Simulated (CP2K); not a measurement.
# BNH4 (SMILES BN): PBE/def2-TZVPP

Aim: the energy change on altering one bond length of BNH4 at PBE/def2-TZVPP, from 2 runs. 

Program for the calculation: CP2K 2026.2.

2 further runs of the same task are left out: 2 set aside as unsound or not needed.

**1. Starting point**

The species is BNH4 (6 atoms), meant as a singlet with charge 0. As SMILES, `BN`. The coordinates come from a PBE0-D4/def2-TZVP relaxation.

Bond lengths: B1–N2 1.385 Å, B1–H3 1.197 Å, B1–H4 1.197 Å, N2–H5 1.006 Å, N2–H6 1.006 Å. Angles: B1–N2–H5 123.2°, B1–N2–H6 123.2°, N2–B1–H3 119.0°, N2–B1–H4 119.0°, H5–N2–H6 113.5°, H3–B1–H4 122.0°.

**2. A single-point energy at PBE/def2-TZVPP**

File molecule.xyz:

```xyz
6

B     -0.128200    -0.679600    -0.025600
N      0.146100     0.677400     0.010800
H      0.225800    -1.368000     0.887500
H     -0.712000    -1.128700    -0.969200
H     -0.121600     1.313700    -0.720800
H      0.632000     1.121400     0.771300
```

File calc.inp:

```
&force_eval
  method QUICKSTEP
  &dft
    basis_set_file_name ./def2_tzvpp.basis
    potential_file_name POTENTIAL
    &qs
      method GAPW
      eps_default 1.0E-10
    &end qs
    &mgrid
      cutoff 280
      rel_cutoff 50
      ngrids 4
    &end mgrid
    &poisson
      periodic NONE
      poisson_solver MULTIPOLE
    &end poisson
    # self-consistent field
    &scf
      scf_guess ATOMIC
      eps_scf 1.0E-06
      max_scf 30
      &ot
        minimizer CG
        preconditioner FULL_ALL
      &end ot
      &outer_scf
        eps_scf 1.0E-06
        max_scf 8
      &end outer_scf
    &end scf
    &xc
      &xc_functional
        &gga_x_pbe
        &end gga_x_pbe
        &gga_c_pbe
        &end gga_c_pbe
      &end xc_functional
    &end xc
    &print
      &moments
        periodic F
        reference COM
        max_moment 1
      &end moments
      &mo_cubes
        nlumo 3
        nhomo -1
        write_cube F
      &end mo_cubes
      &lowdin ON
      &end lowdin
      &hirshfeld OFF
      &end hirshfeld
      &mo_molden ON
        ndigits 8
        nlumo 3
      &end mo_molden
    &end print
  &end dft
  &subsys
    &cell
      abc 8.3 9.7 8.9
      periodic NONE
    &end cell
    &topology
      coord_file_name molecule.xyz
      coord_file_format XYZ
      &center_coordinates
      &end center_coordinates
    &end topology
    &kind B
      basis_set def2-TZVPP
      potential ALL
      lebedev_grid 194
      radial_grid 100
    &end kind
    &kind N
      basis_set def2-TZVPP
      potential ALL
      lebedev_grid 194
      radial_grid 100
    &end kind
    &kind H
      basis_set def2-TZVPP
      potential ALL
      lebedev_grid 194
      radial_grid 100
    &end kind
  &end subsys
&end force_eval

&global
  project_name calc
  run_type ENERGY
  print_level MEDIUM
&end global
```

The run is started by

```console
$ OMP_NUM_THREADS=1 cp2k.psmp calc.inp > calc.out
```

The program printed:

```text
CP2K| version string:                                       CP2K version 2026.2
[...]
 GLOBAL| Method name                                                        CP2K
[...]
 GLOBAL| Run type                                                         ENERGY
[...]
 DFT| Spin restricted Kohn-Sham (RKS) calculation                            RKS
 DFT| Multiplicity                                                             1
[...]
 DFT| Charge                                                                   0
[...]
 FUNCTIONAL| GGA_X_PBE:
[...]
 FUNCTIONAL| GGA_C_PBE:
[...]
 QS| Method:                                                                GAPW
[...]
 QS| Density cutoff [a.u.]:                                                140.0
[...]
 QS| Relative density cutoff [a.u.]:                                        25.0
[...]
                             - Atoms:                                          6
[...]
                             - Spherical basis functions:                    118
[...]
 Number of electrons:                                                         16
[...]
     1 OT CG       0.15E+00    0.8     0.19028634       -77.8754685348 -7.79E+01
[...]
    22 OT CG       0.19E+00    0.9     0.00000081       -81.9515348843 -2.45E-10
  *** SCF run converged in    22 steps ***
[...]
  Overlap energy of the core charge distribution:               0.00001713989944
  Self energy of the core charge distribution:                -69.69381038746909
  Core Hamiltonian energy:                                    -11.66594820734620
  Hartree energy:                                              26.23226294424713
  Exchange-correlation energy:                                 -5.62932998007084
[...]
 WARNING : did not converge in ot_eigensolver
 number of iterations          299  exceeded maximum
 current gradient / target gradient   7.9914618954496114E-004  /    1.0000000000000001E-005
[...]
                     Mulliken Population Analysis
 #  Atom  Element  Kind  Atomic population                           Net charge
       1     B        1          5.079390                             -0.079390
       2     N        2          7.250776                             -0.250776
       3     H        3          1.013685                             -0.013685
       4     H        3          1.012584                             -0.012584
       5     H        3          0.821761                              0.178239
       6     H        3          0.821804                              0.178196
 # Total charge                             16.000000                 -0.000000
[...]
  Dipole moment [Debye]
    X=  0.4133428E+00 Y=  0.2038832E+01 Z=  0.5361239E-01  Total=      2.0810006
[...]
 WARNING : did not converge in ot_eigensolver
 number of iterations          299  exceeded maximum
 current gradient / target gradient   7.9914618358597393E-004  /    1.0000000000000001E-005
[...]
 HOMO - LUMO gap [eV] :    6.591873
 ENERGY| Total FORCE_EVAL ( QS ) energy [hartree]            -81.951534884328439
[...]
```

Wall time 34 s (1 thread of AMD EPYC 9R14 (Zen 4), shared host); peak memory 0.5 GiB.

**3. The distorted shape, same level**

File molecule.inp:

```
&FORCE_EVAL
   METHOD QUICKSTEP
   &DFT
      BASIS_SET_FILE_NAME ./def2_tzvpp.basis
      POTENTIAL_FILE_NAME POTENTIAL
      ! Quickstep
      &QS
         METHOD GAPW
         EPS_DEFAULT 1.0E-10
      &END QS
      ! real-space grids
      &MGRID
         CUTOFF 280
         REL_CUTOFF 50
         NGRIDS 4
      &END MGRID
      ! isolated system
      &POISSON
         PERIODIC NONE
         POISSON_SOLVER MULTIPOLE
      &END POISSON
      ! SCF settings
      &SCF
         SCF_GUESS ATOMIC
         EPS_SCF 1.0E-06
         MAX_SCF 50
         &OT
            MINIMIZER DIIS
            PRECONDITIONER FULL_ALL
         &END OT
         &OUTER_SCF
            EPS_SCF 1.0E-06
            MAX_SCF 10
         &END OUTER_SCF
      &END SCF
      &XC
         &XC_FUNCTIONAL
            &GGA_X_PBE
            &END GGA_X_PBE
            &GGA_C_PBE
            &END GGA_C_PBE
         &END XC_FUNCTIONAL
      &END XC
      ! extra output
      &PRINT
         &MOMENTS
            PERIODIC F
            REFERENCE COM
            MAX_MOMENT 1
         &END MOMENTS
         &MO_CUBES
            NLUMO 5
            NHOMO -1
            WRITE_CUBE F
         &END MO_CUBES
         &LOWDIN ON
         &END LOWDIN
         &HIRSHFELD OFF
         &END HIRSHFELD
      &END PRINT
   &END DFT
   ! atoms, cell and kinds
   &SUBSYS
      ! vacuum box
      &CELL
         ABC 8.4 9.9 8.9
         PERIODIC NONE
      &END CELL
      &COORD
         B     -0.169352    -0.883187    -0.031061
         N      0.146100     0.677400     0.010800
         H      0.184648    -1.571587     0.882039
         H     -0.753152    -1.332287    -0.974661
         H     -0.121600     1.313700    -0.720800
         H      0.632000     1.121400     0.771300
      &END COORD
      &TOPOLOGY
         &CENTER_COORDINATES
         &END CENTER_COORDINATES
      &END TOPOLOGY
      &KIND B
         BASIS_SET def2-TZVPP
         POTENTIAL ALL
         LEBEDEV_GRID 194
         RADIAL_GRID 100
      &END KIND
      &KIND N
         BASIS_SET def2-TZVPP
         POTENTIAL ALL
         LEBEDEV_GRID 194
         RADIAL_GRID 100
      &END KIND
      &KIND H
         BASIS_SET def2-TZVPP
         POTENTIAL ALL
         LEBEDEV_GRID 194
         RADIAL_GRID 100
      &END KIND
   &END SUBSYS
&END FORCE_EVAL

&GLOBAL
   PROJECT molecule
   RUN_TYPE ENERGY
   PRINT_LEVEL MEDIUM
&END GLOBAL
```

The run is started by

```console
$ OMP_NUM_THREADS=1 cp2k.psmp -i molecule.inp -o molecule.out
```

The program printed, shortened:

```text
CP2K| version string:                                       CP2K version 2026.2
[...]
 GLOBAL| Method name                                                        CP2K
[...]
 GLOBAL| Run type                                                         ENERGY
[...]
 DFT| Spin restricted Kohn-Sham (RKS) calculation                            RKS
 DFT| Multiplicity                                                             1
[...]
 DFT| Charge                                                                   0
[...]
 FUNCTIONAL| GGA_X_PBE:
[...]
 FUNCTIONAL| GGA_C_PBE:
[...]
 QS| Method:                                                                GAPW
[...]
 QS| Density cutoff [a.u.]:                                                140.0
[...]
 QS| Relative density cutoff [a.u.]:                                        25.0
[...]
                             - Atoms:                                          6
[...]
                             - Spherical basis functions:                    118
[...]
 Number of electrons:                                                         16
[...]
     1 OT DIIS     0.15E+00    0.8     0.18318961       -77.8814428400 -7.79E+01
[...]
    26 OT DIIS     0.15E+00    0.8     0.00000099       -81.9299780712 -4.36E-10
  *** SCF run converged in    26 steps ***
[...]
  Overlap energy of the core charge distribution:               0.00001027952349
  Self energy of the core charge distribution:                -69.69381038746909
  Core Hamiltonian energy:                                    -11.91455713049562
  Hartree energy:                                              26.48130540792650
  Exchange-correlation energy:                                 -5.55135132979703
[...]
                     Mulliken Population Analysis
 #  Atom  Element  Kind  Atomic population                           Net charge
       1     B        1          4.981870                              0.018130
       2     N        2          7.383662                             -0.383662
       3     H        3          0.988682                              0.011318
       4     H        3          0.987780                              0.012220
       5     H        3          0.829032                              0.170968
[...]
  Dipole moment [Debye]
    X=  0.2924623E+00 Y=  0.1447217E+01 Z=  0.3815442E-01  Total=      1.4769652
[...]
 HOMO - LUMO gap [eV] :    5.037610
 ENERGY| Total FORCE_EVAL ( QS ) energy [hartree]            -81.929978071239049
[...]
```

Run time: 24 s. Hardware: 1 thread of AMD EPYC 9R14 (Zen 4), shared host; peak memory 0.5 GiB.

**4. What came out**

Level: PBE/def2-TZVPP.

| quantity | value |
| --- | --- |
| first shape: total energy | -81.95153 Eh |
| first shape: dipole moment | 2.08 D |
| first shape: HOMO energy | -7.33 eV |
| first shape: LUMO energy | -0.74 eV |
| first shape: HOMO–LUMO gap | 6.59 eV |
| distorted shape: total energy | -81.92998 Eh |
| distorted shape: dipole moment | 1.48 D |
| distorted shape: HOMO energy | -6.57 eV |
| distorted shape: LUMO energy | -1.53 eV |
| distorted shape: HOMO–LUMO gap | 5.04 eV |
| energy change with the B1–N2 bond stretched from 1.385 to 1.593 Å | 0.587 eV |

With the B1–N2 bond stretched from 1.385 to 1.593 Å the energy rises by 0.59 eV (13.5 kcal/mol). The first shape isn't relaxed at this level, so the change isn't measured from a minimum.
